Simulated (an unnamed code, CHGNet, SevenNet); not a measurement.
**Lattice parameter a of TlSe (I4/mcm, No. 140) with two density functionals**

No measured value is used here.

| level (code) | value (Å) |
|---|---|
| PBE (unnamed code) | 8.253 |
| PBEsol (unnamed code) | … |

Q: Fill in the missing entries.

A: 
- PBEsol (unnamed code), value (Å): 7.950

Density-functional levels without +SOC have no spin–orbit coupling. The unnamed code's density-functional and Hartree–Fock values are scalar-relativistic unless marked +SOC, with PAW data made under PBE.
